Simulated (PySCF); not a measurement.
# LiO⁻ at other levels of theory, part 2 of 3

PySCF 2.14.0; each run moves one setting of the base script, with the edits that it forces. Earlier steps stand in the parts before.

## Step 3: NEVPT2 (RHF)

Run 1 changes step after the SCF: optimize → nevpt2; SCF type: RKS → RHF; functional: scan → none (Hartree–Fock); active space: none → 4 electrons in 5 orbitals.

input.py reads:

```python
from pyscf import gto, scf, mcscf, mrpt

mol = gto.M(
    atom='Li 0 0 0; O 0 0 1.846',
    basis='6-31+g*',
    charge=-1,
    spin=0,
    symmetry=True,
    verbose=4,
)
mf = scf.RHF(mol)
mf = mf.newton()
mf.kernel()
mc = mcscf.CASSCF(mf, 5, 4)
mc.kernel()
mc.analyze()
mrpt.NEVPT(mc).kernel()
mf.dip_moment()
print('orbital energies (hartree):', mf.mo_energy[..., max(0, mol.nelec[1]-3):mol.nelec[0]+3].round(4))
```

Run with:

```
OMP_NUM_THREADS=1 python input.py
```

Standard output:

```text
[... 32 set-up lines left out, the same as in an earlier log ...]
******** <class 'pyscf.soscf.newton_ah.SecondOrderSymAdaptedRHF'> ********
method = SecondOrderSymAdaptedRHF
[... 12 set-up lines left out, the same as in an earlier log ...]
******** <class 'pyscf.scf.hf_symm.SymAdaptedRHF'> Newton solver flags ********
[... 19 set-up lines left out, the same as in an earlier log ...]
HOMO (E1y) = -0.432844074986188  LUMO (A1) = -0.0555782730628405  gap/eV = 10.26593
Initial guess E= -81.8659007809549  |g|= 1.05713
macro= 0  E= -82.1461672266862  delta_E= -0.280266  |g|= 0.437982  3 KF 16 JK
macro= 1  E= -82.1759029626954  delta_E= -0.0297357  |g|= 0.0604477  3 KF 9 JK
macro= 2  E= -82.1771385132596  delta_E= -0.00123555  |g|= 0.000531471  4 KF 13 JK
macro= 3  E= -82.1771385893512  delta_E= -7.60916e-08  |g|= 1.97622e-05  2 KF 8 JK
macro= 4  E= -82.1771385893513  delta_E= -1.42109e-14  |g|= 6.73603e-06  1 KF 2 JK
Canonicalize SCF orbitals
macro X = 5  E=-82.1771385893513  |g|= 6.73603e-06  total 14 KF 54 JK
converged SCF energy = -82.1771385893513

******** <class 'pyscf.mcscf.mc1step_symm.SymAdaptedCASSCF'> ********
CAS (2e+2e, 5o), ncore = 4, nvir = 27
max_cycle_macro = 50
max_cycle_micro = 4
conv_tol = 1e-07
conv_tol_grad = None
orbital rotation max_stepsize = 0.02
orbital rotation threshold for CI restart = 0.01
augmented hessian ah_max_cycle = 30
augmented hessian ah_conv_tol = 1e-12
augmented hessian ah_linear dependence = 1e-14
augmented hessian ah_level shift = 1e-08
augmented hessian ah_start_tol = 2.5
augmented hessian ah_start_cycle = 3
augmented hessian ah_grad_trust_region = 3
kf_trust_region = 3
kf_interval = 4
ci_response_space = 4
ci_grad_trust_region = 3
with_dep4 0
natorb = False
canonicalization = True
sorting_mo_energy = False
ao2mo_level = 2
internal_rotation = False
******** <class 'pyscf.fci.direct_spin1_symm.FCISolver'> ********
max. cycles = 50
conv_tol = 1e-08
davidson only = False
linear dependence = 1e-12
level shift = 0.001
max iter space = 12
nroots = 1
pspace_size = 400
spin = None
CI wfn symmetry = None
Symmetries of active orbitals: E1x E1y A1 E1x E1y
Active space CI wfn symmetry = A1
CASCI E = -82.1775591081179  S^2 = 0.0000000
Set conv_tol_grad to 0.000316228
macro iter   1 (  7 JK    2 micro), CASSCF E = -82.1798466375127  dE = -2.28752939e-03  S^2 = 0.0000000
               |grad[o]|=0.0159  |grad[c]|=0.00412  |ddm|=0.198  |maxRot[o]|=0.0629
macro iter   2 ( 21 JK    4 micro), CASSCF E = -82.2309582398255  dE = -5.11116023e-02  S^2 = 0.0000000
               |grad[o]|=0.0848  |grad[c]|=0.0494  |ddm|=0.215  |maxRot[o]|=0.308
macro iter   3 ( 21 JK    4 micro), CASSCF E = -82.2609023972955  dE = -2.99441575e-02  S^2 = 0.0000000
               |grad[o]|=0.136  |grad[c]|=0.0292  |ddm|=0.0655  |maxRot[o]|=0.313
macro iter   4 ( 21 JK    4 micro), CASSCF E = -82.2674381940343  dE = -6.53579674e-03  S^2 = 0.0000000
               |grad[o]|=0.0775  |grad[c]|=0.00889  |ddm|=0.0471  |maxRot[o]|= 0.24
macro iter   5 ( 21 JK    4 micro), CASSCF E = -82.2688997825758  dE = -1.46158854e-03  S^2 = 0.0000000
               |grad[o]|=0.0434  |grad[c]|=0.00525  |ddm|=0.0254  |maxRot[o]|=0.274
macro iter   6 ( 21 JK    4 micro), CASSCF E = -82.2694930209099  dE = -5.93238334e-04  S^2 = 0.0000000
               |grad[o]|=0.0261  |grad[c]|=0.00374  |ddm|=0.0182  |maxRot[o]|=0.295
macro iter   7 ( 21 JK    4 micro), CASSCF E = -82.2697930296911  dE = -3.00008781e-04  S^2 = 0.0000000
               |grad[o]|=0.015  |grad[c]|=0.00292  |ddm|=0.00173  |maxRot[o]|=0.308
macro iter   8 ( 21 JK    4 micro), CASSCF E = -82.2704968316773  dE = -7.03801986e-04  S^2 = 0.0000000
               |grad[o]|=0.0131  |grad[c]|=0.00337  |ddm|=0.0033  |maxRot[o]|=0.302
macro iter   9 ( 19 JK    4 micro), CASSCF E = -82.2708308916124  dE = -3.34059935e-04  S^2 = 0.0000000
               |grad[o]|=0.00997  |grad[c]|=0.00265  |ddm|=0.00812  |maxRot[o]|=0.259
macro iter  10 ( 11 JK    4 micro), CASSCF E = -82.2708406911653  dE = -9.79955288e-06  S^2 = 0.0000000
               |grad[o]|=0.00272  |grad[c]|=0.00045  |ddm|=0.0037  |maxRot[o]|=0.011
macro iter  11 (  3 JK    1 micro), CASSCF E = -82.2708407731208  dE = -8.19554913e-08  S^2 = 0.0000000
               |grad[o]|=0.000133  |grad[c]|=0.000168  |ddm|=0.000169  |maxRot[o]|=0.000455
1-step CASSCF converged in  11 macro (187 JK  39 micro) steps
CASSCF canonicalization
Density matrix diagonal elements [1.84046282 1.84046282 0.00196254 0.15855591 0.15855591]
CASSCF energy = -82.2708407731208
CASCI E = -82.2708407731208  E(CI) = -3.16509078676333  S^2 = 0.0000000
Natural occ [1.87648214 1.87648214 0.00196254 0.12253659 0.12253659]
Natural orbital (expansion on meta-Lowdin AOs) in CAS space
               #1        #2        #3        #4        #5
0 Li 1s          0.00000   0.00000  -0.00566   0.00000   0.00000
0 Li 2s          0.00000   0.00000   0.59218   0.00000   0.00000
0 Li 3s         -0.00000   0.00000  -0.00565  -0.00000   0.00000
0 Li 4s          0.00000  -0.00000  -0.00298   0.00000  -0.00000
0 Li 2px         0.34940   0.00000   0.00000   0.70720   0.00000
0 Li 2py         0.00000   0.34940   0.00000   0.00000   0.70720
0 Li 2pz        -0.00000   0.00000   0.41505  -0.00000   0.00000
0 Li 3px        -0.00571  -0.00000  -0.00000  -0.00020  -0.00000
0 Li 3py        -0.00000  -0.00571  -0.00000  -0.00000  -0.00020
0 Li 3pz         0.00000   0.00000  -0.05402   0.00000   0.00000
0 Li 4px         0.13126   0.00000   0.00000   0.25649   0.00000
0 Li 4py         0.00000   0.13126   0.00000   0.00000   0.25649
0 Li 4pz        -0.00000  -0.00000  -0.08770  -0.00000  -0.00000
0 Li 3dxy        0.00000  -0.00000  -0.00000   0.00000  -0.00000
0 Li 3dyz       -0.00000   0.01604  -0.00000  -0.00000   0.05017
0 Li 3dz^2      -0.00000   0.00000   0.06820  -0.00000   0.00000
0 Li 3dxz        0.01604   0.00000  -0.00000   0.05017   0.00000
0 Li 3dx2-y2    -0.00000   0.00000   0.00000  -0.00000   0.00000
1 O 1s           0.00000   0.00000   0.00072   0.00000   0.00000
1 O 2s           0.00000   0.00000  -0.12474  -0.00000   0.00000
1 O 3s           0.00000  -0.00000   0.64715   0.00000  -0.00000
1 O 4s           0.00000  -0.00000   0.07349   0.00000  -0.00000
1 O 2px          0.90883   0.00000   0.00000  -0.41335   0.00000
1 O 2py          0.00000   0.90883   0.00000   0.00000  -0.41335
1 O 2pz          0.00000   0.00000   0.10018  -0.00000   0.00000
1 O 3px          0.17097   0.00000   0.00000   0.48826   0.00000
1 O 3py          0.00000   0.17097   0.00000   0.00000   0.48826
1 O 3pz          0.00000   0.00000  -0.00221  -0.00000   0.00000
1 O 4px          0.06957   0.00000  -0.00000   0.14857   0.00000
1 O 4py          0.00000   0.06957   0.00000   0.00000   0.14857
1 O 4pz          0.00000  -0.00000   0.05697   0.00000  -0.00000
1 O 3dxy        -0.00000   0.00000   0.00000  -0.00000   0.00000
1 O 3dyz        -0.00000  -0.01877   0.00000  -0.00000  -0.01517
1 O 3dz^2        0.00000  -0.00000  -0.09311   0.00000  -0.00000
1 O 3dxz        -0.01877  -0.00000  -0.00000  -0.01517  -0.00000
1 O 3dx2-y2     -0.00000   0.00000   0.00000  -0.00000   0.00000
<mo_coeff-mcscf|mo_coeff-hf>  1      1        0.99999999
<mo_coeff-mcscf|mo_coeff-hf>  2      2        0.99999665
<mo_coeff-mcscf|mo_coeff-hf>  3      3        0.99985211
<mo_coeff-mcscf|mo_coeff-hf>  4      4        0.99318818
<mo_coeff-mcscf|mo_coeff-hf>  5      5        0.99323583
<mo_coeff-mcscf|mo_coeff-hf>  6      6        0.99323583
<mo_coeff-mcscf|mo_coeff-hf>  7      14      -0.44711224
<mo_coeff-mcscf|mo_coeff-hf>  7      21       0.60781849
<mo_coeff-mcscf|mo_coeff-hf>  7      24       0.43371343
<mo_coeff-mcscf|mo_coeff-hf>  8      8        0.47909438
<mo_coeff-mcscf|mo_coeff-hf>  8      12       0.62311731
<mo_coeff-mcscf|mo_coeff-hf>  8      19       0.51656397
<mo_coeff-mcscf|mo_coeff-hf>  9      9        0.47909438
<mo_coeff-mcscf|mo_coeff-hf>  9      13       0.62311731
<mo_coeff-mcscf|mo_coeff-hf>  9      20       0.51656397
<mo_coeff-mcscf|mo_coeff-hf>  10     7       -0.99402920
<mo_coeff-mcscf|mo_coeff-hf>  11     10       0.97828290
<mo_coeff-mcscf|mo_coeff-hf>  12     8       -0.83823635
<mo_coeff-mcscf|mo_coeff-hf>  12     12       0.52792097
<mo_coeff-mcscf|mo_coeff-hf>  13     9       -0.83823635
<mo_coeff-mcscf|mo_coeff-hf>  13     13       0.52792097
<mo_coeff-mcscf|mo_coeff-hf>  14     11       0.97550808
<mo_coeff-mcscf|mo_coeff-hf>  15     14       0.84024007
<mo_coeff-mcscf|mo_coeff-hf>  15     21       0.42418334
<mo_coeff-mcscf|mo_coeff-hf>  16     12      -0.47239138
<mo_coeff-mcscf|mo_coeff-hf>  16     16       0.76956572
<mo_coeff-mcscf|mo_coeff-hf>  17     13      -0.47239138
<mo_coeff-mcscf|mo_coeff-hf>  17     17       0.76956572
<mo_coeff-mcscf|mo_coeff-hf>  18     15       0.98154828
<mo_coeff-mcscf|mo_coeff-hf>  19     16      -0.58763364
<mo_coeff-mcscf|mo_coeff-hf>  19     19       0.73426747
<mo_coeff-mcscf|mo_coeff-hf>  20     17      -0.58763364
<mo_coeff-mcscf|mo_coeff-hf>  20     20       0.73426747
<mo_coeff-mcscf|mo_coeff-hf>  21     18       0.93043130
<mo_coeff-mcscf|mo_coeff-hf>  22     22       0.99999684
<mo_coeff-mcscf|mo_coeff-hf>  23     23       0.99999684
<mo_coeff-mcscf|mo_coeff-hf>  24     21      -0.48402718
<mo_coeff-mcscf|mo_coeff-hf>  24     24       0.85421390
<mo_coeff-mcscf|mo_coeff-hf>  25     25       0.98851069
<mo_coeff-mcscf|mo_coeff-hf>  26     26       0.98851069
<mo_coeff-mcscf|mo_coeff-hf>  27     27       0.99892307
<mo_coeff-mcscf|mo_coeff-hf>  28     28       0.97432417
<mo_coeff-mcscf|mo_coeff-hf>  29     29       0.97432417
<mo_coeff-mcscf|mo_coeff-hf>  30     30       0.99714175
<mo_coeff-mcscf|mo_coeff-hf>  31     31       0.91589743
<mo_coeff-mcscf|mo_coeff-hf>  32     32       0.99999684
<mo_coeff-mcscf|mo_coeff-hf>  33     33       0.99999684
<mo_coeff-mcscf|mo_coeff-hf>  34     34       0.99994225
<mo_coeff-mcscf|mo_coeff-hf>  35     35       0.99994225
<mo_coeff-mcscf|mo_coeff-hf>  36     36       0.99976229
** Largest CI components **
  [alpha occ-orbitals] [beta occ-orbitals]            CI coefficient
  [0 1]                [0 1]                          -0.876509921196
  [0 1]                [1 3]                           0.196913933855
  [0 1]                [0 4]                          -0.196913933855
  [1 3]                [0 1]                           0.196913933855
  [1 3]                [1 3]                           0.150119922053
  [0 4]                [0 1]                          -0.196913933855
  [0 4]                [0 4]                           0.150119922053
 ** Mulliken pop on meta-lowdin orthogonal AOs  **
 ** Mulliken pop  **
pop of  0 Li 1s           1.99951
pop of  0 Li 2s           0.09156
pop of  0 Li 3s           0.00090
pop of  0 Li 4s           0.00146
pop of  0 Li 2px          0.29037
pop of  0 Li 2py          0.29037
pop of  0 Li 2pz          0.00607
pop of  0 Li 3px          0.00006
pop of  0 Li 3py          0.00006
pop of  0 Li 3pz          0.00680
pop of  0 Li 4px          0.04039
pop of  0 Li 4py          0.04039
pop of  0 Li 4pz          0.00282
pop of  0 Li 3dxy         0.00000
pop of  0 Li 3dyz         0.00079
pop of  0 Li 3dz^2        0.00031
pop of  0 Li 3dxz         0.00079
pop of  0 Li 3dx2-y2      0.00000
pop of  1 O 1s            2.00000
pop of  1 O 2s            1.94247
pop of  1 O 3s            0.00199
pop of  1 O 4s            0.00086
pop of  1 O 2px           1.57086
pop of  1 O 2py           1.57086
pop of  1 O 2pz           1.93251
pop of  1 O 3px           0.08406
pop of  1 O 3py           0.08406
pop of  1 O 3pz           0.01089
pop of  1 O 4px           0.01179
pop of  1 O 4py           0.01179
pop of  1 O 4pz           0.00291
pop of  1 O 3dxy          0.00000
pop of  1 O 3dyz          0.00069
pop of  1 O 3dz^2         0.00092
pop of  1 O 3dxz          0.00069
pop of  1 O 3dx2-y2       0.00000
 ** Mulliken atomic charges  **
charge of    0Li =      0.22736
charge of    1O =     -1.22736
Mulliken spin population analysis on meta-Lowdin AOs:
 ** Mulliken pop on meta-lowdin orthogonal AOs  **
 ** Mulliken pop  **
pop of  0 Li 1s           0.00000
pop of  0 Li 2s           0.00000
pop of  0 Li 3s           0.00000
pop of  0 Li 4s           0.00000
pop of  0 Li 2px          0.00000
pop of  0 Li 2py          0.00000
pop of  0 Li 2pz          0.00000
pop of  0 Li 3px         -0.00000
pop of  0 Li 3py          0.00000
pop of  0 Li 3pz          0.00000
pop of  0 Li 4px          0.00000
pop of  0 Li 4py          0.00000
pop of  0 Li 4pz          0.00000
pop of  0 Li 3dxy         0.00000
pop of  0 Li 3dyz         0.00000
pop of  0 Li 3dz^2        0.00000
pop of  0 Li 3dxz         0.00000
pop of  0 Li 3dx2-y2      0.00000
pop of  1 O 1s            0.00000
pop of  1 O 2s           -0.00000
pop of  1 O 3s            0.00000
pop of  1 O 4s            0.00000
pop of  1 O 2px          -0.00000
pop of  1 O 2py          -0.00000
pop of  1 O 2pz          -0.00000
pop of  1 O 3px           0.00000
pop of  1 O 3py           0.00000
pop of  1 O 3pz          -0.00000
pop of  1 O 4px           0.00000
pop of  1 O 4py           0.00000
pop of  1 O 4pz           0.00000
pop of  1 O 3dxy          0.00000
pop of  1 O 3dyz          0.00000
pop of  1 O 3dz^2         0.00000
pop of  1 O 3dxz          0.00000
pop of  1 O 3dx2-y2       0.00000
 ** Mulliken atomic charges  **
charge of    0Li =      3.00000
charge of    1O =      8.00000
spop of 0 Li 1s         0.00000
spop of 0 Li 2s         0.00000
spop of 0 Li 3s         0.00000
spop of 0 Li 4s         0.00000
spop of 0 Li 2px        0.00000
spop of 0 Li 2py        0.00000
spop of 0 Li 2pz        0.00000
spop of 0 Li 3px       -0.00000
spop of 0 Li 3py        0.00000
spop of 0 Li 3pz        0.00000
spop of 0 Li 4px        0.00000
spop of 0 Li 4py        0.00000
spop of 0 Li 4pz        0.00000
spop of 0 Li 3dxy       0.00000
spop of 0 Li 3dyz       0.00000
spop of 0 Li 3dz^2      0.00000
spop of 0 Li 3dxz       0.00000
spop of 0 Li 3dx2-y2    0.00000
spop of 1 O 1s          0.00000
spop of 1 O 2s         -0.00000
spop of 1 O 3s          0.00000
spop of 1 O 4s          0.00000
spop of 1 O 2px        -0.00000
spop of 1 O 2py        -0.00000
spop of 1 O 2pz        -0.00000
spop of 1 O 3px         0.00000
spop of 1 O 3py         0.00000
spop of 1 O 3pz        -0.00000
spop of 1 O 4px         0.00000
spop of 1 O 4py         0.00000
spop of 1 O 4pz         0.00000
spop of 1 O 3dxy        0.00000
spop of 1 O 3dyz        0.00000
spop of 1 O 3dz^2       0.00000
spop of 1 O 3dxz        0.00000
spop of 1 O 3dx2-y2     0.00000
Mulliken atomic spins:
spin of  0Li =      0.00000
spin of  1O =      0.00000

******** <class 'pyscf.mrpt.nevpt2.NEVPT'> ********
NEVPT2 (2e+2e, 5o), ncore = 4, nvir = 27
root = 0
Natural occ [1.87648214 1.87648214 0.00196254 0.12253659 0.12253659]
Natural orbital (expansion on meta-Lowdin AOs) in CAS space
               #1        #2        #3        #4        #5
0 Li 1s          0.00000   0.00000  -0.00566   0.00000   0.00000
0 Li 2s          0.00000   0.00000   0.59218   0.00000   0.00000
0 Li 3s         -0.00000   0.00000  -0.00565  -0.00000   0.00000
0 Li 4s          0.00000  -0.00000  -0.00298   0.00000  -0.00000
0 Li 2px         0.34940   0.00000   0.00000   0.70720   0.00000
0 Li 2py         0.00000   0.34940   0.00000   0.00000   0.70720
0 Li 2pz        -0.00000   0.00000   0.41505  -0.00000   0.00000
0 Li 3px        -0.00571  -0.00000  -0.00000  -0.00020  -0.00000
0 Li 3py        -0.00000  -0.00571  -0.00000  -0.00000  -0.00020
0 Li 3pz         0.00000   0.00000  -0.05402   0.00000   0.00000
0 Li 4px         0.13126   0.00000   0.00000   0.25649   0.00000
0 Li 4py         0.00000   0.13126   0.00000   0.00000   0.25649
0 Li 4pz        -0.00000  -0.00000  -0.08770  -0.00000  -0.00000
0 Li 3dxy        0.00000  -0.00000  -0.00000   0.00000  -0.00000
0 Li 3dyz       -0.00000   0.01604  -0.00000  -0.00000   0.05017
0 Li 3dz^2      -0.00000   0.00000   0.06820  -0.00000   0.00000
0 Li 3dxz        0.01604   0.00000  -0.00000   0.05017   0.00000
0 Li 3dx2-y2    -0.00000   0.00000   0.00000  -0.00000   0.00000
1 O 1s           0.00000   0.00000   0.00072   0.00000   0.00000
1 O 2s           0.00000   0.00000  -0.12474  -0.00000   0.00000
1 O 3s           0.00000  -0.00000   0.64715   0.00000  -0.00000
1 O 4s           0.00000  -0.00000   0.07349   0.00000  -0.00000
1 O 2px          0.90883   0.00000   0.00000  -0.41335   0.00000
1 O 2py          0.00000   0.90883   0.00000   0.00000  -0.41335
1 O 2pz          0.00000   0.00000   0.10018  -0.00000   0.00000
1 O 3px          0.17097   0.00000   0.00000   0.48826   0.00000
1 O 3py          0.00000   0.17097   0.00000   0.00000   0.48826
1 O 3pz          0.00000   0.00000  -0.00221  -0.00000   0.00000
1 O 4px          0.06957   0.00000  -0.00000   0.14857   0.00000
1 O 4py          0.00000   0.06957   0.00000   0.00000   0.14857
1 O 4pz          0.00000  -0.00000   0.05697   0.00000  -0.00000
1 O 3dxy        -0.00000   0.00000   0.00000  -0.00000   0.00000
1 O 3dyz        -0.00000  -0.01877   0.00000  -0.00000  -0.01517
1 O 3dz^2        0.00000  -0.00000  -0.09311   0.00000  -0.00000
1 O 3dxz        -0.01877  -0.00000  -0.00000  -0.01517  -0.00000
1 O 3dx2-y2     -0.00000   0.00000   0.00000  -0.00000   0.00000
<CAS-nat-orb|mo-hf>  5      5        0.98834674
<CAS-nat-orb|mo-hf>  6      6        0.98834674
<CAS-nat-orb|mo-hf>  7      14      -0.44711224
<CAS-nat-orb|mo-hf>  7      21       0.60781849
<CAS-nat-orb|mo-hf>  7      24       0.43371343
<CAS-nat-orb|mo-hf>  8      8        0.46580276
<CAS-nat-orb|mo-hf>  8      12       0.61768313
<CAS-nat-orb|mo-hf>  8      19       0.52298678
<CAS-nat-orb|mo-hf>  9      9        0.46580276
<CAS-nat-orb|mo-hf>  9      13       0.61768313
<CAS-nat-orb|mo-hf>  9      20       0.52298678
Sr    (-1)',   E = -0.00639952190163
Si    (+1)',   E = -0.01402960355153
Sijrs (0)  ,   E = -0.02709854663066
Sijr  (+1) ,   E = -0.01747235939561
Srsi  (-1) ,   E = -0.03655859108212
Srs   (-2) ,   E = -0.01529347954655
Sij   (+2) ,   E = -0.00283247705260
Sir   (0)' ,   E = -0.04857399230629
Nevpt2 Energy = -0.168258571466998

WARN: System has nonzero charge -1; the dipole moment is origin-dependent.
Location of origin: [0. 0. 0.]

Dipole moment(X, Y, Z, Debye):  0.00000,  0.00000, -13.52065
orbital energies (hartree): [-0.0775 -0.0373 -0.0373  0.0798  0.097   0.097 ]
```

Run time: 1.6 s. Hardware: 1 thread of Arm Neoverse V2, shared host.

Outcome: E(SCF) = -82.177139 Eh, 5 macro-iterations, E(CAS) − E(SCF) = -0.09370 Eh, NEVPT2 = -0.16826 Eh.

The bond length is a typed value, not an optimised one. The dipole of an ion depends on the origin.

Natural occupations of the active orbitals: 1.88, 1.88, 0.00, 0.12, 0.12. 4 lie more than 0.1 from a whole number, so several configurations matter.

(Part 2 of 3 ends here.)
